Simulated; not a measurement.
Results of PBE (PAW) for hcp Be.

Run with plane-wave cutoff 500 eV, 26×26×1 k mesh (along the axes of the cell as run), Fermi–Dirac smearing 0.1 eV, scalar-relativistic PAW data made under PBE.

**Question.** Estimate the surface energy of the (10-11) face and work function of the (10-11) face that the calculation returns.

**Answer.** 
- surface energy of the (10-11) face: 1.90 J/m²
- work function of the (10-11) face: 5.03 eV

The slab of 16 atoms is relaxed and unreconstructed.

It cost roughly 11 core-minutes of CPU time.

The program is a quantum-chemistry and plane-wave code.
